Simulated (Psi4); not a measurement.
**C2H4 (ethylene): B2PLYP/2ZaPa-NR (density fitting, density fitting for correlation, sweep point 1)**

Aim: the vertical ionisation energy of C2H4 (ethylene) at B2PLYP/2ZaPa-NR (density fitting, density fitting for correlation, sweep point 1), from 2 runs. 

Program for the calculation: Psi4 1.11.

### 1 The system as given

C2H4 has 6 atoms, charge 0, and is taken as a singlet. As SMILES, `C=C`. The shape is that of a PBE0-D4/def2-TZVP optimisation.

Bond lengths: C1–C2 1.323 Å, C1–H3 1.085 Å, C1–H4 1.085 Å, C2–H5 1.085 Å, C2–H6 1.085 Å. Angles: C1–C2–H5 121.7°, C1–C2–H6 121.7°, C2–C1–H3 121.7°, C2–C1–H4 121.7°, H5–C2–H6 116.7°, H3–C1–H4 116.7°.

### 2 A single-point energy at B2PLYP/2ZaPa-NR (density fitting, density fitting for correlation, sweep point 1)

job.dat reads:

```
memory 1600 mb

molecule molecule1 {
  0 1
  C     -0.087440    -0.639940    -0.142820
  C      0.087490     0.639940     0.142810
  H      0.031980    -1.412740     0.608940
  H     -0.357440    -0.969100    -1.140500
  H     -0.032090     1.412740    -0.608910
  H      0.357510     0.969090     1.140480
  symmetry c1
}

set {
  basis 2ZaPa-NR
  puream true
  scf_type df
  dft_radial_points 99
  dft_spherical_points 590
  num_frozen_docc 2
}

energy('b2plyp')
```

Run with:

```sh
$ psi4 job.dat job.out -n 1
```

job.out:

```text
[...]
  Running in c1 symmetry.
[...]
  Nuclear repulsion =   33.486417439004661
[...]
  Multiplicity = 1
[...]
  Nalpha       = 8
  Nbeta        = 8
[...]
    Number of basis functions: 60
[...]
   @DF-RKS iter   1:   -78.24138848473243   -5.31277e-01   8.79618e-03 DIIS/ADIIS
[...]
   @DF-RKS iter   6:   -78.40351083240091   -6.26800e-08   5.24664e-07 DIIS
[...]
    Orbital Energies [Eh]
    ---------------------
    Doubly Occupied:
       1A    -10.627227     2A    -10.625954     3A     -0.881246
       4A     -0.670786     5A     -0.544741     6A     -0.494230
       7A     -0.419026     8A     -0.322277
[...]
  @DF-RKS Final Energy:   -78.40351083240091
   => Energetics <=
    Nuclear Repulsion Energy =             33.4864174390046614
    One-Electron Energy =                -170.3739350821870175
    Two-Electron Energy =                  64.3695431628813139
    DFT Exchange-Correlation Energy =      -5.8855363520998791
    Empirical Dispersion Energy =           0.0000000000000000
    VV10 Nonlocal Energy =                  0.0000000000000000
    Total Energy =                        -78.4035108324009116
[...]
 Multipole Moments:
 ------------------------------------------------------------------------------------
     Multipole            Electronic (a.u.)      Nuclear  (a.u.)        Total (a.u.)
 ------------------------------------------------------------------------------------
 L = 1.  Multiply by 2.5417464519 to convert [e a0] to [Debye]
 Dipole X            :          0.0000714           -0.0001124           -0.0000410
 Dipole Y            :          0.0000103           -0.0000080            0.0000022
 Dipole Z            :         -0.0000148            0.0000241            0.0000092
 Magnitude           :                                                    0.0000420
[...]
```

Wall time 12 s (1 thread of Intel Xeon at 2.70GHz, shared host); peak memory 0.82 GiB.

### 3 The doublet cation at the same level

job.dat reads:

```
memory 1.6 GB

molecule system {
  1 2
  C     -0.087440    -0.639940    -0.142820
  C      0.087490     0.639940     0.142810
  H      0.031980    -1.412740     0.608940
  H     -0.357440    -0.969100    -1.140500
  H     -0.032090     1.412740    -0.608910
  H      0.357510     0.969090     1.140480
  units angstrom
  symmetry c1
}

set reference uks
set puream true
set scf_type df
set dft_radial_points 99
set dft_spherical_points 590
set num_frozen_docc 2
set maxiter 100

energy('b2plyp/2ZaPa-NR')
```

Run with:

```sh
$ psi4 -n 1 job.dat job.out
```

job.out:

```text
[...]
  Running in c1 symmetry.
[...]
  Nuclear repulsion =   33.486417439004661
[...]
  Multiplicity = 2
[...]
  Nalpha       = 8
  Nbeta        = 7
[...]
    Number of basis functions: 60
[...]
   @DF-UKS iter   1:   -78.00301769822480   -2.92906e-01   3.98346e-03 DIIS/ADIIS
[...]
   @DF-UKS iter   7:   -78.03710484371379   -3.16315e-08   2.01076e-07 DIIS
[...]
   @S^2 Observed:                7.524317533E-01
[...]
    Orbital Energies [Eh]
    ---------------------
    Alpha Occupied:
       1A    -10.977754     2A    -10.976412     3A     -1.240041
       4A     -0.983163     5A     -0.859994     6A     -0.817901
       7A     -0.718021     8A     -0.686915
    Alpha Virtual:
       9A     -0.261979    10A     -0.147414    11A     -0.120307
      12A     -0.116891    13A     -0.090289    14A     -0.066575
      15A     -0.064556    16A     -0.027766    17A     -0.025822
      18A     -0.011527    19A     -0.011297    20A     -0.000589
      21A      0.011913    22A      0.026552    23A      0.032669
      24A      0.088494    25A      0.165098    26A      0.225182
[...]
  @DF-UKS Final Energy:   -78.03710484371379
   => Energetics <=
    Nuclear Repulsion Energy =             33.4864174390046614
    One-Electron Energy =                -165.1862118872357144
    Two-Electron Energy =                  59.4150274287182469
    DFT Exchange-Correlation Energy =      -5.7523378242009890
    Empirical Dispersion Energy =           0.0000000000000000
    VV10 Nonlocal Energy =                  0.0000000000000000
    Total Energy =                        -78.0371048437137915
[...]
 Multipole Moments:
 ------------------------------------------------------------------------------------
     Multipole            Electronic (a.u.)      Nuclear  (a.u.)        Total (a.u.)
 ------------------------------------------------------------------------------------
 L = 1.  Multiply by 2.5417464519 to convert [e a0] to [Debye]
 Dipole X            :          0.0000899           -0.0001124           -0.0000224
 Dipole Y            :          0.0000041           -0.0000080           -0.0000039
 Dipole Z            :         -0.0000196            0.0000241            0.0000045
 Magnitude           :                                                    0.0000232
[...]
```

It took 18 s on 1 thread of Intel Xeon at 2.70GHz, shared host; peak memory 0.82 GiB.

### 4 Outcome

Level: B2PLYP/2ZaPa-NR (density fitting, density fitting for correlation, sweep point 1), 2 core orbitals frozen.

| quantity | value |
| --- | --- |
| singlet C2H4: total energy | -78.49594 Eh |
| singlet C2H4: HOMO energy (SCF part's orbitals) | -8.77 eV |
| singlet C2H4: LUMO energy (SCF part's orbitals) | 0.55 eV |
| singlet C2H4: HOMO–LUMO gap (SCF part's orbitals) | 9.32 eV |
| doublet cation: total energy | -78.10968 Eh |
| doublet cation: HOMO energy (SCF part's orbitals) (highest over α and β) | -18.69 eV |
| doublet cation: LUMO energy (SCF part's orbitals) (lowest over α and β) | -11.24 eV |
| doublet cation: ⟨S²⟩ | 0.752 |
| vertical ionisation energy (to the doublet cation) | 10.511 eV |

What this shows: The vertical ionisation energy comes to 10.51 eV (1014 kJ/mol). −ε(HOMO) before ionisation, 8.77 eV, is 1.74 eV below this ionisation energy.
